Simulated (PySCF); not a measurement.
Some computed properties have been withheld. Give your best values.

Compound: 2,2-dimethylthiirane, C₄H₈S.
SMILES: `CC1(C)CS1`

```csv
property,level,value
point group of the GFN2-xTB geometry,GFN2-xTB,Cs
"rotational constants A, B, C of the GFN2-xTB geometry",GFN2-xTB,"5.573, 3.521, 3.043 GHz"
dipole moment,B3LYP/def2-SVPD,?
HOMO energy,B3LYP/def2-SVPD,?
LUMO energy,B3LYP/def2-SVPD,?
lowest singlet excitation,TDDFT B3LYP/def2-SVPD,"4.72 eV (263 nm, f = 0.000)"
strongest line among the 8 lowest singlet transitions,TDDFT B3LYP/def2-SVPD,"S7 at 7.23 eV (171 nm, f = 0.097)"
lowest triplet excitation (Tamm–Dancoff),TDA B3LYP/def2-SVPD,4.33 eV
static isotropic polarisability,B3LYP/def2-SVPD,68.5 au
electronic spatial extent ⟨r²⟩ about the centre of nuclear charge,B3LYP/def2-SVPD,523 bohr²
```

Gas-phase values; electronic properties from PySCF, density fitting. Isolated species at its GFN2-xTB geometry, gas phase.

Task: Give the dipole moment.

Result: 2.12 D.

Task: Give the HOMO energy.

Result: -6.19 eV.

Task: The LUMO energy?

Result: -0.14 eV.

The vertical singlet–triplet gap S1 − T1 is 0.39 eV (TDDFT singlet less Tamm–Dancoff triplet; S1: HOMO→LUMO, weight 0.97; T1: HOMO→LUMO, weight 0.95). The polarisability is 10.15 Å³ as a volume (1 au = 0.148185 Å³), or 1.43 au for each of the 48 electrons.

The TDDFT B3LYP/def2-SVPD run behind this (13 atoms in its input) took 18 s (wall time) on one thread of Arm Neoverse V2, with a peak memory of 0.7 GiB. The host was shared, so the time is rough.
